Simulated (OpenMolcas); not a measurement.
# A workflow on C2H8N2 (1,1-dimethylhydrazine)

Wanted: a single-point energy (HF/ANO-RCC-MB), then the energy (CASSCF(2,2)/ANO-RCC-VDZP), then the energy along one coordinate (CASPT2(2,2)/ANO-RCC-VDZP), then the energy along one coordinate (SC-NEVPT2(2,2)/ANO-RCC-VDZP), then an energy scan (MC-PDFT[tPBE](2,2)/ANO-RCC-VDZP) of C2H8N2 (1,1-dimethylhydrazine). 

The results are computed with OpenMolcas 26.06.

## 1. Starting point

C2H8N2: 12 atoms, total charge 0, spin state singlet. SMILES: `CN(C)N`. The shape is that of a PBE0-D4/def2-TZVP optimisation. This is a higher conformer, about 14 kJ/mol above the lowest found by a separate search.

Bond lengths: C1–N2 1.445 Å, N2–C3 1.445 Å, N2–N4 1.451 Å, C1–H5 1.093 Å, C1–H6 1.103 Å, C1–H7 1.091 Å, C3–H8 1.091 Å, C3–H9 1.093 Å, C3–H10 1.102 Å, N4–H11 1.018 Å, N4–H12 1.018 Å. Some angles: C1–N2–C3 110.4°, C1–N2–N4 106.9°, C3–N2–N4 106.9°, N2–C1–H5 109.8°, N2–C1–H6 112.4°, N2–C1–H7 109.0°, N2–C3–H8 108.9°, N2–C3–H9 109.8°, N2–C3–H10 112.4°, N2–N4–H11 105.1°.

## 2. The energy at HF/ANO-RCC-MB (DKH2) (run 1)

coord.xyz reads:

```xyz
12

C     -0.549700     1.026070    -0.590450
N      0.254390    -0.153100    -0.366640
C      0.946400    -0.058140     0.898070
N     -0.661470    -1.274130    -0.262710
H     -1.058670     0.950230    -1.555230
H     -1.310520     1.170400     0.194300
H      0.103620     1.899360    -0.624140
H      1.610560     0.807290     0.874430
H      1.561150    -0.949160     1.052020
H      0.253000     0.037910     1.749780
H     -1.081640    -1.360410    -1.185440
H     -0.067120    -2.096310    -0.183980
```

step1.inp reads:

```
&GATEWAY
  Coord
  coord.xyz
  Basis
  ANO-RCC-MB
  Group
  NoSym

&SEWARD

&SCF
  PrOrbitals
  0

&LOCALISATION
  Occupied
  Freeze
  Pipek-Mezey

&LOCALISATION
  FileOrb
  $Project.LocOrb
  Virtual
  Pipek-Mezey
```

The run is started by

```bash
export MOLCAS_MEM=1860
pymolcas step1.inp > step1.log
```

The program printed:

```text
--- Start Module: gateway ---
[...]
--- Stop Module: gateway /rc=_RC_ALL_IS_WELL_ ---
[...]
      Basis functions           28
[...]
       Convergence after  10 Iterations
[...]
::    Total SCF energy                               -189.0764979505
[...]
      Total spin, S                                     0.0000000000
[...]
      Total electronic charge=   34.000000
      Total            charge=   -0.000000
[...]
      Dipole Moment (debye):
      Origin of the operator (angstrom)=   -0.0155   -0.1316   -0.0799
                   X=  2.6649E-01               Y= -9.9371E-02               Z= -3.5040E-01           Total=  4.5131E-01
      Quadrupole Moment (debye*angstrom):
[...]
--- Start Module: localisation ---
[...]
--- Stop Module: localisation /rc=_RC_ALL_IS_WELL_ ---
--- Start Module: localisation ---
[...]
--- Stop Module: localisation /rc=_RC_ALL_IS_WELL_ ---
[...]
```

Wall time 3.9 s (1 thread of Intel Xeon Platinum 8375C at 2.90GHz (Ice Lake), shared host); peak memory 0.38 GiB.

## 3. The energy at CASSCF(2,2)/ANO-RCC-VDZP (DKH2, RICD fitting) (run 2)

coord.xyz is that of step 2.

step2.inp reads:

```
* C2H8N2 CASSCF

&gateway
  coord
  coord.xyz
  basis
  ANO-RCC-MB
  group
  NoSym

&seward

&rasscf
  fileorb
  $CurrDir/step1.LocOrb
  alter
  2
  1 7 17
  1 18 28
  spin
  1
  nactel
  2 0 0
  inactive
  16
  ras2
  2
  orblisting
  Nothing
>>> COPY $Project.RunFile RUNFIL1
>>> COPY $Project.RasOrb INPORB

&gateway
  coord
  coord.xyz
  basis
  ANO-RCC-VDZP
  group
  NoSym
  ricd

&seward
>>> COPY $Project.RunFile RUNFIL2

&expbas

&rasscf
  fileorb
  $Project.ExpOrb
  spin
  1
  nactel
  2 0 0
  inactive
  16
  ras2
  2
  orblisting
  Nothing
  orbappear
  Compact
```

The run is started by

```bash
export MOLCAS_MEM=1860
pymolcas step2.inp > step2.log
```

The program printed:

```text
--- Start Module: gateway ---
[...]
--- Stop Module: gateway /rc=_RC_ALL_IS_WELL_ ---
[...]
      Basis functions           28
[...]
      Number of active orbitals                  2
[...]
      Spin quantum number                      0.0
[...]
      Active orbitals                            2
[...]
      Number of CSFs                             3
[...]
      Number of root(s) required                 1
[...]
      Convergence after 11 iterations
[...]
      printout of CI-coefficients larger than  0.05 for root  1
      energy=    -189.092733
      conf/sym  11     Coeff  Weight
             1  20   0.99514 0.99031
             3  02  -0.09843 0.00969
      Natural orbitals and occupation numbers for root  1
      sym 1:   1.980624   0.019376
      ************************************************************************************************************************
      *                                                    Final results                                                     *
[...]
::    RASSCF root number  1 Total energy:   -189.09273272
[...]
      Basis functions           96
[...]
--- Start Module: expbas ---
[...]
--- Stop Module: expbas /rc=_RC_ALL_IS_WELL_ ---
--- Start Module: rasscf ---
[...]
      Convergence after 13 iterations
[...]
      Natural orbitals and occupation numbers for root  1
      sym 1:   1.981843   0.018157
      ************************************************************************************************************************
      *                                                    Final results                                                     *
[...]
::    RASSCF root number  1 Total energy:   -189.40538348
[...]
      Total electronic charge=   34.000000
      Total            charge=   -0.000000
[...]
      Dipole Moment (debye):
      Origin of the operator (angstrom)=   -0.0155   -0.1316   -0.0799
                   X=  3.8224E-01               Y= -8.6663E-02               Z= -3.9111E-01           Total=  5.5370E-01
      Quadrupole Moment (debye*angstrom):
[...]
--- Stop Module: rasscf /rc=_RC_ALL_IS_WELL_ ---
[...]
```

It took 11 s on 1 thread of Intel Xeon Platinum 8375C at 2.90GHz (Ice Lake), shared host; peak memory 0.38 GiB.

## 4. An energy scan at CASPT2(2,2)/ANO-RCC-VDZP (DKH2, RICD fitting, ipea shift 0.25 Eh, pt2 variant SS) (run 3)

step3.inp reads:

```
>>> EXPORT MOLCAS_PRINT=2
>>> COPY $CurrDir/step2.RasOrb $Project.RasOrb
>>> ForEach K in (1, 2, 3, 4, 5, 6, 7, 8, 9)

&gateway
 coord=$CurrDir/point$K.xyz
 basis=ANO-RCC-VDZP
 group=NoSym
 ricd

&seward

&rasscf
 fileorb=$Project.RasOrb
 spin=1
 nactel=2 0 0
 inactive=16
 ras2=2
 orblisting=Nothing
 orbappear=Compact

&caspt2
 imaginary=0.2
 frozen=4
>>> EndDo
```

The run is started by

```bash
export MOLCAS_MEM=1860
pymolcas step3.inp > step3.log
```

The program printed, cut to the lines that bear on the results:

```text
[...]
      Basis functions           96
[...]
      Number of active orbitals                  2
[...]
      Spin quantum number                      0.0
[...]
      Active orbitals                            2
[...]
      Number of CSFs                             3
[...]
      Number of root(s) required                 1
[...]
      Convergence after 11 iterations
[...]
      Natural orbitals and occupation numbers for root  1
      sym 1:   1.989555   0.010445
      ************************************************************************************************************************
      *                                                    Final results                                                     *
[...]
::    RASSCF root number  1 Total energy:   -189.38226376
[...]
      E2 (Variational):          -0.6465431795
[...]
::    CASPT2 Root  1     Total energy:   -190.02880694
[...]
      Convergence after 11 iterations
[...]
      Natural orbitals and occupation numbers for root  1
      sym 1:   1.981821   0.018179
      ************************************************************************************************************************
      *                                                    Final results                                                     *
[...]
      Convergence after 13 iterations
[...]
      Natural orbitals and occupation numbers for root  1
      sym 1:   1.590151   0.409849
      ************************************************************************************************************************
      *                                                    Final results                                                     *
[...]
      Convergence after 12 iterations
[...]
      Natural orbitals and occupation numbers for root  1
      sym 1:   1.311476   0.688524
      ************************************************************************************************************************
      *                                                    Final results                                                     *
[...]
      Convergence after 12 iterations
[...]
::    RASSCF root number  1 Total energy:   -189.30070507
[...]
::    CASPT2 Root  1     Total energy:   -189.92274180
[...]
      Convergence after 12 iterations
[...]
::    RASSCF root number  1 Total energy:   -189.30107386
[...]
      E2 (Variational):          -0.6211059781
[...]
::    CASPT2 Root  1     Total energy:   -189.92217984
[...]
```

It took 74 s on 1 thread of Intel Xeon Platinum 8375C at 2.90GHz (Ice Lake), shared host; peak memory 0.086 GiB.

The scan, from its lowest point:

```tsv
N2–C1 (Å)	energy (kJ/mol)
1.300	50.3
1.445	0.0
1.589	22.7
1.806	104.5
2.095	213.2
2.456	290.1
2.889	320.0
3.467	328.8
4.334	330.3
```

## 5. The energy along one coordinate at SC-NEVPT2(2,2)/ANO-RCC-VDZP (DKH2, RICD fitting, pt2 variant SC-NEVPT2) (run 4)

step4.input reads:

```
* C2H8N2 NEVPT2
>>> COPY $CurrDir/step2.RasOrb $Project.RasOrb
>>> ForEach K in (1, 2, 3, 4, 5, 6, 7, 8, 9)

&GATEWAY
 Coord = $CurrDir/point$K.xyz
 Basis = ANO-RCC-VDZP
 Group = NoSym
 RICD

&SEWARD

&RASSCF
 FileOrb = $Project.RasOrb
 Spin = 1
 Nactel = 2 0 0
 Inactive = 16
 Ras2 = 2
 OrbListing = Nothing
 OrbAppear = Compact

&CASPT2
 SC-NEVPT2
 Frozen = 4
>>> EndDo
```

The run is started by

```bash
export MOLCAS_MEM=1860
pymolcas step4.input > step4.log
```

The program printed, cut to the lines that bear on the results:

```text
[...]
      Basis functions           96
[...]
      Number of active orbitals                  2
[...]
      Spin quantum number                      0.0
[...]
      Active orbitals                            2
[...]
      Number of CSFs                             3
[...]
      Number of root(s) required                 1
[...]
      Convergence after 11 iterations
[...]
      Natural orbitals and occupation numbers for root  1
      sym 1:   1.989555   0.010445
      ************************************************************************************************************************
      *                                                    Final results                                                     *
[...]
::    RASSCF root number  1 Total energy:   -189.38226376
[...]
      E2 (Variational):          -0.6413899533
[...]
::    SC-NEVPT2 Root  1     Total energy:   -190.02357474
[...]
      Convergence after 11 iterations
[...]
      Natural orbitals and occupation numbers for root  1
      sym 1:   1.981821   0.018179
      ************************************************************************************************************************
      *                                                    Final results                                                     *
[...]
      Convergence after 13 iterations
[...]
      Natural orbitals and occupation numbers for root  1
      sym 1:   1.590151   0.409849
      ************************************************************************************************************************
      *                                                    Final results                                                     *
[...]
      Convergence after 12 iterations
[...]
      Natural orbitals and occupation numbers for root  1
      sym 1:   1.311476   0.688524
      ************************************************************************************************************************
      *                                                    Final results                                                     *
[...]
      Convergence after 12 iterations
[...]
::    RASSCF root number  1 Total energy:   -189.30070507
[...]
::    SC-NEVPT2 Root  1     Total energy:   -189.91719401
[...]
      Convergence after 12 iterations
[...]
::    RASSCF root number  1 Total energy:   -189.30107386
[...]
      E2 (Variational):          -0.6154652209
[...]
::    SC-NEVPT2 Root  1     Total energy:   -189.91653908
[...]
```

Wall time 67 s (1 thread of Intel Xeon Platinum 8375C at 2.90GHz (Ice Lake), shared host); peak memory 0.086 GiB.

The scan, from its lowest point:

```tsv
N2–C1 (Å)	energy (kJ/mol)
1.300	54.3
1.445	0.0
1.589	19.1
1.806	98.0
2.095	209.2
2.456	293.4
2.889	325.5
3.467	333.6
4.334	335.3
```

## 6. An energy scan at MC-PDFT[tPBE](2,2)/ANO-RCC-VDZP (DKH2, RICD fitting) (run 5)

step5.input reads:

```
>>> COPY $CurrDir/step2.RasOrb $Project.RasOrb
>>> ForEach K in (1, 2, 3, 4, 5, 6, 7, 8, 9)
&GATEWAY
Coord
$CurrDir/point$K.xyz
Basis
ANO-RCC-VDZP
Group
NoSym
RICD
&SEWARD
&RASSCF
FileOrb
$Project.RasOrb
Spin
1
Nactel
2 0 0
Inactive
16
Ras2
2
OrbListing
Nothing
OrbAppear
Compact
&MCPDFT
KSDFT
T:PBE
>>> EndDo
```

The run is started by

```bash
export MOLCAS_MEM=1860
pymolcas step5.input > step5.log
```

The program printed, cut to the lines that bear on the results:

```text
--- Start Module: gateway ---
[...]
      Basis functions           96
[...]
      Number of active orbitals                  2
[...]
      Spin quantum number                      0.0
[...]
      Active orbitals                            2
[...]
      Number of CSFs                             3
[...]
      Number of root(s) required                 1
[...]
      Convergence after 11 iterations
[...]
      Natural orbitals and occupation numbers for root  1
      sym 1:   1.989555   0.010445
      ************************************************************************************************************************
      *                                                    Final results                                                     *
[...]
::    RASSCF root number  1 Total energy:   -189.38226376
[...]
::    MCPDFT root number  1 Total energy:   -190.33491467
[...]
      Convergence after 11 iterations
[...]
      Natural orbitals and occupation numbers for root  1
      sym 1:   1.981821   0.018179
      ************************************************************************************************************************
      *                                                    Final results                                                     *
[...]
      Convergence after 13 iterations
[...]
      Natural orbitals and occupation numbers for root  1
      sym 1:   1.590151   0.409849
      ************************************************************************************************************************
      *                                                    Final results                                                     *
[...]
      Convergence after 12 iterations
[...]
      Natural orbitals and occupation numbers for root  1
      sym 1:   1.311476   0.688524
      ************************************************************************************************************************
      *                                                    Final results                                                     *
[...]
      Convergence after 12 iterations
[...]
::    RASSCF root number  1 Total energy:   -189.30070507
[...]
::    MCPDFT root number  1 Total energy:   -190.21800630
[...]
      Convergence after 12 iterations
[...]
::    RASSCF root number  1 Total energy:   -189.30107386
[...]
      Total electronic charge=   34.000000
      Total            charge=   -0.000000
[...]
::    MCPDFT root number  1 Total energy:   -190.21792944
[...]
```

It took 78 s on 1 thread of Intel Xeon Platinum 8375C at 2.90GHz (Ice Lake), shared host; peak memory 0.086 GiB.

The scan, from its lowest point:

```tsv
N2–C1 (Å)	energy (kJ/mol)
1.300	48.5
1.445	0.0
1.589	22.8
1.806	105.5
2.095	220.9
2.456	311.5
2.889	347.6
3.467	355.4
4.334	355.6
```

## 7. Outcome

| quantity | value |
| --- | --- |
| run 1, HF/ANO-RCC-MB: total energy | -189.07650 Eh |
| run 1, HF/ANO-RCC-MB: dipole moment | 0.45 D |
| run 1, HF/ANO-RCC-MB: HOMO energy | -9.76 eV |
| run 1, HF/ANO-RCC-MB: LUMO energy | 12.06 eV |
| run 1, HF/ANO-RCC-MB: HOMO–LUMO gap | 21.81 eV |
| run 2, CASSCF(2,2)/ANO-RCC-VDZP: total energy | -189.40538 Eh |
| run 2, CASSCF(2,2)/ANO-RCC-VDZP: dipole moment (CASSCF density) | 0.55 D |
| run 3, CASPT2(2,2)/ANO-RCC-VDZP: lowest energy of the scan | -190.04797 Eh |
| run 4, SC-NEVPT2(2,2)/ANO-RCC-VDZP: lowest energy of the scan | -190.04426 Eh |
| run 5, MC-PDFT[tPBE](2,2)/ANO-RCC-VDZP: lowest energy of the scan | -190.35337 Eh |

In words: Mulliken charges (run 1, HF/ANO-RCC-MB) run from -0.46 on N4 to +0.23 on H12.
